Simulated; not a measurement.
# C3H6FNO: molecular dynamics, part 2 of 2

Purpose: to follow the molecule's vibrations and see whether its bonds hold. The start is relaxed first. Runs: 197 steps of 0.5 fs under a Nosé-Hoover thermostat at 2000 K; 250 steps of 0.5 fs under a Langevin thermostat at 300 K. SMILES of the start: CC(N)(F)C=O.

UKS PBE0/STO-3G.

### Step 9. The log goes on: dynamics from the start

Output, continued, cut to the lines that bear on the results:

```text
md step   123: t =    61.50 fs  T =   223.3 K  F+E_penalty+E_count = -9326.28124411 eV  E_kin = 0.346417 eV  (33 SCF iters)
[...]
md step   155: t =    77.50 fs  T =   216.0 K  F+E_penalty+E_count = -9326.30629018 eV  E_kin = 0.335003 eV  (33 SCF iters)
[...]
md step   187: t =    93.50 fs  T =   163.5 K  F+E_penalty+E_count = -9326.12988597 eV  E_kin = 0.253547 eV  (33 SCF iters)
[...]
md step   219: t =   109.50 fs  T =   224.2 K  F+E_penalty+E_count = -9326.11861320 eV  E_kin = 0.347744 eV  (32 SCF iters)
[...]
md step   249: t =   124.50 fs  T =   310.2 K  F+E_penalty+E_count = -9326.07044540 eV  E_kin = 0.481094 eV  (32 SCF iters)
[...]
md step   250: t =   125.00 fs  T =   294.2 K  F+E_penalty+E_count = -9326.04378019 eV  E_kin = 0.456355 eV  (30 SCF iters)
Total energy: -9326.04379592 eV, -342.7257880807 hartree
[...]
Atom 2 at     1.053534     0.541435     0.486056 Å, force    -0.346567    -0.100675     1.440384 eV/Å
Atom 3 at    -0.525415    -1.096192     1.076362 Å, force    -0.864605    -1.220977     1.146142 eV/Å
Atom 4 at    -1.207965     1.109170     0.041364 Å, force     0.076452    -2.083455     1.677424 eV/Å
Atom 5 at    -1.948695     1.493316     0.955280 Å, force    -0.299205    -0.132174     0.441863 eV/Å
Atom 6 at     0.738347    -1.646184    -1.274515 Å, force    -0.034972     0.841413    -0.212964 eV/Å
Atom 7 at    -0.989668    -1.352666    -1.600604 Å, force     0.608317     0.463824     0.212331 eV/Å
Atom 8 at     0.143300     0.007929    -1.975765 Å, force     0.409676    -0.954321    -0.009602 eV/Å
Atom 9 at     1.767467    -0.254540     0.459775 Å, force     0.050836     0.509603     0.648411 eV/Å
Atom 10 at     0.813388     0.707517     1.557522 Å, force     1.221090    -0.430143    -1.766090 eV/Å
Atom 11 at    -1.043611     1.696348    -0.832936 Å, force     0.473578     1.087085    -2.150457 eV/Å
Dipole moment:     0.187224    -0.283986    -0.173703 e Å
```

Run time: 18 min. Hardware: 1 thread of Arm Neoverse V1, shared host; peak memory 0.21 GiB.

### Step 10. What the atoms did

The trajectory, every 10 steps (energies from step 0):

| time (fs) | T (K) | potential energy change (meV/atom) |
| --- | --- | --- |
| 0.0 | 275 | 0.0 |
| 5.0 | 141 | 15.9 |
| 10.0 | 172 | 14.4 |
| 15.0 | 162 | 12.3 |
| 20.0 | 144 | 17.5 |
| 25.0 | 154 | 16.7 |
| 30.0 | 176 | 14.0 |
| 35.0 | 204 | 15.0 |
| 40.0 | 200 | 15.0 |
| 45.0 | 189 | 18.6 |
| 50.0 | 220 | 17.2 |
| 55.0 | 194 | 19.4 |
| 60.0 | 207 | 21.6 |
| 65.0 | 196 | 18.4 |
| 70.0 | 152 | 24.4 |
| 75.0 | 156 | 21.9 |
| 80.0 | 193 | 21.5 |
| 85.0 | 142 | 25.7 |
| 90.0 | 154 | 27.3 |
| 95.0 | 175 | 30.1 |
| 100.0 | 207 | 30.2 |
| 105.0 | 200 | 38.6 |
| 110.0 | 230 | 31.9 |
| 115.0 | 238 | 37.0 |
| 120.0 | 282 | 30.7 |
| 125.0 | 294 | 37.4 |

time (fs), T (K) and a bar:
```
      0.0        275 #########################
      5.5        142 
     11.0        149 #
     16.5        161 ###
     21.5        153 ##
     27.0        156 ###
     32.5        150 ##
     38.0        177 ######
     43.5        188 #########
     49.0        198 ##########
     54.5        190 #########
     60.0        207 ############
     65.0        196 ##########
     70.5        179 #######
     76.0        178 #######
     81.5        214 #############
     87.0        225 ###############
     92.5        184 ########
     98.0        193 ##########
    103.5        223 ###############
    108.5        251 ####################
    114.0        265 #######################
    119.5        303 ##############################
    125.0        294 ############################
```

### Step 11. Positions and forces

Extended XYZ, with forces in eV/Å:

```xyz
12
time_fs=15.5 T=162 dE=0.1632
C    -0.021   -0.740   -1.115   -0.055   -0.447   -0.325
C    -0.115   -0.119    0.312   -0.254   -0.230   -0.677
N     1.312    0.203    0.715   -0.474   -1.371   -1.549
F    -0.749   -1.080    1.143    0.370    0.816   -0.036
C    -0.956    1.237    0.266    0.716    0.430   -0.054
O    -1.981    1.417    0.931   -0.788   -0.088    0.426
H     0.510   -1.705   -1.043   -0.131    0.174   -0.001
H    -1.027   -0.937   -1.532    0.381    0.224    0.042
H     0.572   -0.087   -1.770   -0.279    0.043   -0.041
H     1.707   -0.789    0.805    0.156    0.803    0.264
H     1.210    0.530    1.678    0.185    0.422    1.899
H    -0.535    2.083   -0.370    0.174   -0.778    0.052
12
time_fs=31.0 T=177 dE=0.1706
C    -0.011   -0.784   -1.151   -0.101   -0.010    0.415
C    -0.129   -0.138    0.265    0.826    0.140    0.519
N     1.261    0.248    0.707    0.082    0.033   -0.558
F    -0.735   -1.067    1.118   -0.127   -0.078    0.242
C    -0.991    1.212    0.270   -1.088   -1.191    0.372
O    -1.989    1.389    1.012    1.051    0.075   -0.560
H     0.483   -1.748   -1.053    0.412   -0.330    0.167
H    -1.012   -1.012   -1.507   -0.392    0.263   -0.579
H     0.577   -0.170   -1.837   -0.257    0.226   -0.155
H     1.894   -0.614    0.695   -0.759    0.638    0.424
H     1.198    0.623    1.690    0.176   -0.517   -0.025
H    -0.684    1.877   -0.557    0.177    0.750   -0.263
12
time_fs=47.0 T=202 dE=0.2174
C    -0.041   -0.825   -1.185   -0.302    0.256   -0.163
C    -0.120   -0.132    0.235   -1.761   -0.989   -0.265
N     1.251    0.320    0.674   -0.457    0.078    0.742
F    -0.690   -1.054    1.163    0.458    0.538   -0.432
C    -1.082    1.131    0.153    0.884    1.310    0.688
O    -1.919    1.400    1.051    0.456   -0.248   -1.218
H     0.501   -1.785   -1.114   -0.109    0.236   -0.021
H    -1.057   -1.010   -1.621    0.761    0.117    0.622
H     0.494   -0.151   -1.873    0.031   -0.167    0.094
H     1.720   -0.618    0.689    0.826   -0.281    0.119
H     1.128    0.505    1.733    0.057   -0.048   -0.923
H    -0.729    1.869   -0.672   -0.844   -0.802    0.756
12
time_fs=62.5 T=198 dE=0.2415
C    -0.075   -0.778   -1.200    0.049   -0.879    0.075
C    -0.151   -0.183    0.228   -0.079    0.962   -0.138
N     1.179    0.333    0.632    0.565    1.410    0.697
F    -0.609   -1.079    1.196   -0.560   -0.312   -0.197
C    -1.097    1.109    0.132   -0.757   -1.395    2.061
O    -1.884    1.437    1.039    0.126    0.139    0.214
H     0.408   -1.771   -1.142    0.036    0.408   -0.403
H    -1.068   -0.891   -1.616   -0.746   -0.408    0.049
H     0.417   -0.099   -1.896    0.703    0.066    0.184
H     1.850   -0.454    0.702    0.330   -0.905   -0.295
H     1.078    0.604    1.655   -0.133    0.084   -0.458
H    -1.112    1.607   -0.821    0.465    0.831   -1.788
12
time_fs=78.0 T=207 dE=0.2016
C    -0.085   -0.776   -1.221    1.010    0.293    0.593
C    -0.171   -0.150    0.233    0.903   -1.589   -0.366
N     1.190    0.419    0.574    1.222   -0.320    0.693
F    -0.563   -1.136    1.146   -0.239    0.017    0.185
C    -1.155    1.043    0.160    0.141    1.762   -1.637
O    -1.891    1.490    1.049   -0.243   -0.167    0.331
H     0.422   -1.747   -1.185   -0.118   -0.149    0.122
H    -1.067   -0.888   -1.662   -0.580   -0.111   -0.200
H     0.532   -0.121   -1.847   -0.169    0.120   -0.030
H     1.900   -0.401    0.658   -1.203    0.688   -0.456
H     1.153    0.728    1.596   -0.381   -0.032   -0.494
H    -1.044    1.552   -0.885   -0.344   -0.511    1.259
12
time_fs=94.0 T=149 dE=0.3823
C    -0.095   -0.802   -1.186   -0.497    0.417   -1.865
C    -0.154   -0.162    0.197   -0.225    0.872    1.663
N     1.185    0.529    0.535    0.493   -2.304   -1.608
F    -0.575   -1.179    1.093    0.435    0.926   -0.006
C    -1.198    1.112    0.159    0.904   -2.092    0.985
O    -1.935    1.508    1.067   -0.232    0.070    0.561
H     0.476   -1.728   -1.240   -0.150   -0.643    0.644
H    -1.160   -0.972   -1.511    1.264    0.012   -0.102
H     0.459   -0.160   -1.897   -0.740    0.270    0.139
H     1.907   -0.286    0.539   -0.791    0.972   -0.209
H     1.166    0.754    1.537   -0.475    0.432    1.569
H    -1.143    1.556   -0.818    0.014    1.067   -1.769
12
time_fs=109.5 T=224 dE=0.3741
C    -0.111   -0.800   -1.252    1.179   -0.426    2.393
C    -0.182   -0.117    0.182    0.404   -0.916   -0.391
N     1.120    0.552    0.525   -0.866    0.057   -1.461
F    -0.552   -1.156    1.065    0.109    0.482    0.181
C    -1.201    1.080    0.162    1.721    0.778   -4.473
O    -1.940    1.527    1.006   -1.936    0.565    2.897
H     0.550   -1.677   -1.119   -0.046    0.339   -0.392
H    -1.083   -1.172   -1.470   -1.374   -0.372   -0.612
H     0.258   -0.149   -2.018    0.344    0.727   -0.757
H     1.905   -0.127    0.453    0.144   -0.353    0.332
H     1.030    0.879    1.496    0.300    0.075    1.069
H    -1.111    1.643   -0.870    0.022   -0.957    1.214
12
time_fs=125.0 T=294 dE=0.4490
C    -0.039   -0.850   -1.291   -1.125   -0.178   -0.437
C    -0.217   -0.200    0.104   -0.170    2.198   -0.991
N     1.054    0.541    0.486   -0.347   -0.101    1.440
F    -0.525   -1.096    1.076   -0.865   -1.221    1.146
C    -1.208    1.109    0.041    0.076   -2.083    1.677
O    -1.949    1.493    0.955   -0.299   -0.132    0.442
H     0.738   -1.646   -1.274   -0.035    0.841   -0.213
H    -0.990   -1.353   -1.601    0.608    0.464    0.212
H     0.143    0.008   -1.976    0.410   -0.954   -0.010
H     1.768   -0.255    0.460    0.051    0.510    0.648
H     0.813    0.708    1.558    1.221   -0.430   -1.766
H    -1.044    1.696   -0.833    0.474    1.087   -2.151
```

Reading of run 2. Against a set 300 K the second half averages 217 K, going from 198 to 294 K over that half. The bonding pattern survives the run.

### Step 12. Results

This closing draws on all 2 parts.

| quantity | value |
| --- | --- |
| relaxation of the start | 15 moves, 0.847 eV lower |
| run 1: length | 197 steps of 0.5 fs |
| run 1: temperature, first and last step | 2000 and 868 K |
| run 1: temperature, second half | mean 1196 K, from 702 to 1758 K |
| run 1: potential energy, second half | +121 meV/atom from this run's first step |
| run 1: largest change of the conserved energy | 2.70 meV/atom |
| run 1: bonds formed or broken | 0 |
| run 2: length | 250 steps of 0.5 fs |
| run 2: temperature, first and last step | 275 and 294 K |
| run 2: temperature, second half | mean 217 K, from 130 to 349 K |
| run 2: potential energy, second half | +26 meV/atom from this run's first step |
| run 2: bonds formed or broken | 0 |

Mean temperatures of the second halves: 1196 K, 217 K. No bond formed or broke in any run. 125 fs on 12 atoms is far too short and small for converged averages. The nuclei move classically, without zero-point motion, which matters most for hydrogen. The basis is very small, so the numbers are rough.
